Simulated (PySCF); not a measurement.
# ethyl vinyl ether (C4H8O): NMR shifts, electronic excitations and K edges in gas and solvents, part 2 of 2

PySCF 2.14.0. Atoms count from 0.

### Step 9. Ultraviolet spectrum: CAM-B3LYP/def2-SVPD in chloroform

Job settings and geometry (Å):

```
{"job": {"kind": "uv", "xc": "CAM-B3LYP", "basis": "def2-SVPD", "solvent": "chloroform", "nstates": 6, "ntriplets": 0}, "charge": 0, "multiplicity": 1}
C      2.093303    -0.457263    -0.847294
C      1.649028    -0.602648     0.407006
O      0.458639    -0.250167     0.912550
C     -0.471806     0.353093     0.043284
C     -1.729507     0.646779     0.821485
H      3.098048    -0.802102    -1.092735
H      1.502679    -0.008517    -1.647036
H      2.271118    -1.057866     1.184065
H     -0.038174     1.279400    -0.379273
H     -0.678672    -0.324144    -0.807122
H     -2.479815     1.120621     0.171979
H     -1.517267     1.325182     1.660724
H     -2.158215    -0.280012     1.230001
```

Level: TDDFT CAM-B3LYP/def2-SVPD, vertical, IEF-PCM chloroform (non-equilibrium linear response), core orbitals frozen in the response.

The log of the run:

```text
coarse grid: 10392 points
cycle   1  E = -232.0570337047  dE =  5.506e-01  |g| = 4.947e-01  |ddm| = 5.090e+00
cycle   2  E = -232.0522176377  dE =  4.816e-03  |g| = 5.565e-01  |ddm| = 9.809e-01
cycle   3  E = -232.1068687912  dE = -5.465e-02  |g| = 6.742e-02  |ddm| = 4.636e-01
cycle   4  E = -232.1075846206  dE = -7.158e-04  |g| = 3.052e-02  |ddm| = 9.321e-02
cycle   5  E = -232.1078018659  dE = -2.172e-04  |g| = 6.880e-03  |ddm| = 4.190e-02
cycle   6  E = -232.1078127377  dE = -1.087e-05  |g| = 1.901e-03  |ddm| = 1.002e-02
cycle   7  E = -232.1078136693  dE = -9.316e-07  |g| = 2.853e-04  |ddm| = 3.096e-03
final grid: 99016 points
cycle   8  E = -232.1594363178  dE = -3.012e-05  |g| = 3.114e-03  |ddm| = 6.784e-02
cycle   9  E = -232.1594367887  dE = -4.709e-07  |g| = 3.025e-03  |ddm| = 1.018e-02
cycle  10  E = -232.1594387060  dE = -1.917e-06  |g| = 5.159e-04  |ddm| = 3.297e-03
cycle  11  E = -232.1594387525  dE = -4.647e-08  |g| = 1.637e-04  |ddm| = 6.565e-04
cycle  12  E = -232.1594387586  dE = -6.187e-09  |g| = 2.229e-05  |ddm| = 2.964e-04
cycle  13  E = -232.1594387588  dE = -1.298e-10  |g| = 6.641e-06  |ddm| = 4.260e-05
converged SCF energy = -232.1594387588

Static polarisability (au): isotropic 68.129, principal 55.222 66.240 82.925

Singlet excitations
state   eV       nm        f      main configurations
  1   6.5986    187.9   0.06791   H->L 0.74, H->L+2 0.23
  2   6.9428    178.6   0.40585   H->L+1 0.96
  3   7.1386    173.7   0.01183   H->L+3 0.85
  4   7.5321    164.6   0.00311   H->L+2 0.55, H->L 0.13, H->L+5 0.10
  5   8.2182    150.9   0.01630   H->L+4 0.69, H->L+5 0.26
  6   8.3029    149.3   0.01594   H->L+6 0.76, H->L+8 0.13
```

It took 21 s on 1 thread, shared host.

Key values: HOMO -8.09 eV, LUMO 1.53 eV; lowest singlet 6.60 eV.

### Step 10. K-edge absorption: BHandHLYP/aug-pcX-1+pcseg-1

Same as in step 9 but for these lines:

```diff
@@ -1,2 +1,2 @@
-{"job": {"kind": "uv", "xc": "CAM-B3LYP", "basis": "def2-SVPD", "solvent": "chloroform", "nstates": 6, "ntriplets": 0}, "charge": 0, "multiplicity": 1}
+{"job": {"kind": "xas", "xc": "BHandHLYP", "basis": {"default": "aug-pcX-1", "H": "pcseg-1"}}, "charge": 0, "multiplicity": 1}
 C      2.093303    -0.457263    -0.847294
```

With the program's defaults for keys left out, this is: core-valence-separated TDA BHandHLYP/aug-pcX-1 H:pcseg-1, K edges, non-relativistic, gas phase.

The log of the run:

```text
coarse grid: 10392 points
cycle   1  E = -232.1750033897  dE =  5.849e-01  |g| = 4.872e-01  |ddm| = 3.956e+00
cycle   2  E = -232.1840476367  dE = -9.044e-03  |g| = 4.795e-01  |ddm| = 7.556e-01
cycle   3  E = -232.2222950978  dE = -3.825e-02  |g| = 7.040e-02  |ddm| = 3.377e-01
cycle   4  E = -232.2229324112  dE = -6.373e-04  |g| = 3.401e-02  |ddm| = 6.582e-02
cycle   5  E = -232.2231922588  dE = -2.598e-04  |g| = 7.680e-03  |ddm| = 3.388e-02
cycle   6  E = -232.2232053564  dE = -1.310e-05  |g| = 1.982e-03  |ddm| = 7.847e-03
cycle   7  E = -232.2232063213  dE = -9.649e-07  |g| = 3.436e-04  |ddm| = 1.797e-03
final grid: 99016 points
cycle   8  E = -232.2615530121  dE = -7.059e-05  |g| = 3.056e-03  |ddm| = 3.011e-02
cycle   9  E = -232.2615536893  dE = -6.773e-07  |g| = 2.215e-03  |ddm| = 4.999e-03
cycle  10  E = -232.2615547619  dE = -1.073e-06  |g| = 4.150e-04  |ddm| = 1.913e-03
cycle  11  E = -232.2615547818  dE = -1.996e-08  |g| = 2.418e-04  |ddm| = 4.445e-04
cycle  12  E = -232.2615547931  dE = -1.127e-08  |g| = 2.273e-05  |ddm| = 1.748e-04
cycle  13  E = -232.2615547932  dE = -1.306e-10  |g| = 1.157e-05  |ddm| = 3.256e-05
converged SCF energy = -232.2615547932

C K edge
   eV          f      from atoms
  283.151   0.05303   C0
  284.398   0.07330   C1
  285.418   0.00855   C0
  285.452   0.00951   C4
  285.733   0.02052   C0
  286.159   0.02631   C4
  286.256   0.02852   C4
  286.703   0.00618   C0
  286.761   0.00493   C4
  286.775   0.00179   C0
  287.083   0.00495   C0
  287.111   0.02460   C3
  287.298   0.02599   C1
  287.389   0.00187   C0
  287.463   0.00451   C4
  287.592   0.00392   C0
  287.655   0.03935   C3
  287.655   0.00115   C4
  287.674   0.00030   C4
  287.705   0.03698   C3

O K edge
   eV          f      from atoms
  533.618   0.01705   O2
  534.665   0.01744   O2
  534.717   0.00488   O2
  535.350   0.00437   O2
  535.439   0.00116   O2
  535.638   0.00003   O2
  536.126   0.00251   O2
  536.339   0.01083   O2
```

Run time: 20 s. Hardware: 1 thread, shared host.

### Step 11. Run by run: NMR shifts

Shifts (ppm) of some atoms, chosen among heavy atoms and hydrogens apart, with basis size and wall time:

```tsv
run	C1	C0	C3	C4	H7	H6	O2	functions	time
PBE0/pcSseg-1 in acetone	160.9	87.7	63.6	16.6	6.75	4.20	154.3	125	13 s
PBE0/pcSseg-1 in chloroform	160.5	87.4	63.2	16.4	6.72	4.14	152.8	125	12 s
WP04/pcSseg-1 in chloroform	159.4	88.7	66.0	18.0	6.37	3.97	144.3	125	12 s
wB97X-D/pcSseg-1 in chloroform	161.9	88.1	63.2	16.8	6.70	4.15	143.4	125	14 s
```

### Step 12. Comparing the runs: electronic excitations

Excitations and ground-state properties, with basis size and wall time:

```tsv
run	lowest singlet (eV)	brightest (eV)	f	gap (eV)	α (Å³)	μ (D)	functions	time
CAM-B3LYP/def2-SVPD	6.56	7.12	0.329	9.46	8.31	1.02	167	24 s
CAM-B3LYP/def2-SVPD in acetone	6.62	6.97	0.396	9.67	10.82	1.36	167	21 s
CAM-B3LYP/def2-SVPD in chloroform	6.60	6.94	0.406	9.62	10.10	1.26	167	21 s
```

The continuum's effect on the ground state:

```tsv
solvent	ε	polarisation energy (Eh)	μ (D)
chloroform	4.71	-0.0036	1.26
acetone	20.49	-0.0050	1.36
```

### Step 13. Outcome

This closing draws on all 2 parts.

| quantity | value |
| --- | --- |
| point group | Cs |
| rotational constants (main isotopes) | 16.65, 2.82, 2.49 GHz |
| 13C shifts against TMS (PBE0/pcSseg-1, acetone) | 160.9, 87.7, 63.6, 16.6 ppm |
| 1H shifts against TMS (PBE0/pcSseg-1, acetone, means over atoms taken as alike) | 6.75, 4.20, 4.15, 3.53, 1.37 ppm |
| 17O shifts against H2O (PBE0/pcSseg-1, acetone) | 154.3 ppm |
| measured, and computed on the same scale | H8 δ 3.66, 3.53; H10 δ 1.21, 1.37 ppm |
| lowest singlet (CAM-B3LYP/def2-SVPD) | 6.56 eV (189 nm), f = 0.053 |
| brightest single state of those computed | state 3, 7.12 eV, f = 0.329 |
| C K edge | first line 283.15 eV, strongest 284.40 eV (f = 0.073) |
| O K edge | first line 533.62 eV, strongest 534.66 eV (f = 0.017) |
| range of the shift of O2 (PBE0/pcSseg-1 runs) | 152.8 to 154.3 ppm |
| range of the lowest singlet | 6.56 to 6.62 eV |

The optimisation took 4 steps and gained 0.038 eV; among the close pairs (by a distance rule), C0–H5 changed most, from 1.073 to 1.090 Å. C1 (alkene carbon bearing oxygen) lies farthest downfield among carbon, at 160.9 ppm; an sp2 carbon further deshielded by the attached heteroatom. H7 (hydrogen on an alkene carbon bearing oxygen) lies farthest downfield among hydrogen, at 6.75 ppm; olefinic region. Vibration and temperature are missing from the calculation, and it holds one conformer, so part of the miss against the measured shifts is not the functional's. The lowest singlet, at 6.56 eV, is HOMO→LUMO 0.68, HOMO→LUMO+2 0.28 and is bright; of the 6 states computed, the strongest absorption comes from state 3 at 7.12 eV. The dipole moment, 1.02 D, compares with 1.27 D measured (one conformer here). At the C edge the strongest single line lifts a 1s electron of C1 into several orbitals, led by LUMO+4 (weight 0.68), 1.2 eV above the first line. At the O edge the strongest single line lifts a 1s electron of O2 into several orbitals, led by LUMO (weight 0.14), 1.0 eV above the first line. Absolute edge energies from this method are off by several eV; spacings are better. At one level, PBE0/pcSseg-1: In ppm, O2 moves most: its shift spreads over 1.5 ppm, from 152.8 (PBE0/pcSseg-1 in chloroform) to 154.3 (PBE0/pcSseg-1 in acetone). Most of that comes from the computed reference, not from the atom's own shielding. The lowest singlet runs from 6.56 eV (CAM-B3LYP/def2-SVPD) to 6.62 eV (CAM-B3LYP/def2-SVPD in acetone), while the orbital gap spans 9.46 to 9.67 eV. The lowest state need not be the same one in every run.
